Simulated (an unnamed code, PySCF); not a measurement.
Noncovalent pair: C2H4 (SMILES C=C) (first 6 atoms) with C2H4 (SMILES C=C); geometry from B3LYP-D3(BJ)/def2-TZVP, rigid monomers moved along the line of their centres of mass till H5···H12 is 3.44 Å.
(charge 0, multiplicity 1):
```xyz
12

C      0.72256     0.10537     0.54329
C     -0.56149    -0.21802     0.49865
H      1.31211     0.21835    -0.35854
H      1.23772     0.27087     1.48170
H     -1.15373    -0.33156     1.39853
H     -1.07401    -0.38261    -0.44149
C     -0.28577     0.72902     5.28952
C      0.03693    -0.55492     5.34157
H     -0.38569     1.25523     4.34796
H     -0.46359     1.30747     6.18809
H      0.13606    -1.07848     6.28481
H      0.21519    -1.13606     4.44494
```

Monomers are frozen at their geometry in the pair; levels with a basis set take the counterpoise correction.

Frozen-core correlation.

Run with the unnamed code (Gaussian basis) for Hartree–Fock, density functionals and correlated methods; PySCF for the dispersion terms. Each number belongs to the level named beside it.

PBE/def2-TZVPPD gives -12.2 meV for the interaction energy.

Question: Predict the shift from PBE, with its sign, for: PBE-D3(BJ)/def2-TZVPPD, r2SCAN/def2-TZVPPD, PBE0/def2-TZVPPD, wB97M-V/def2-TZVPPD, MP2/aug-cc-pVDZ, CCSD(T)/aug-cc-pVDZ.

Answer: PBE-D3(BJ)/def2-TZVPPD -19.1; r2SCAN/def2-TZVPPD 2.0; PBE0/def2-TZVPPD 2.0; wB97M-V/def2-TZVPPD -9.5; MP2/aug-cc-pVDZ -9.8; CCSD(T)/aug-cc-pVDZ -9.1 meV. 2 of 6 lie above PBE; the widest gap is to PBE-D3(BJ)/def2-TZVPPD.

The unnamed code is a first-principles code.
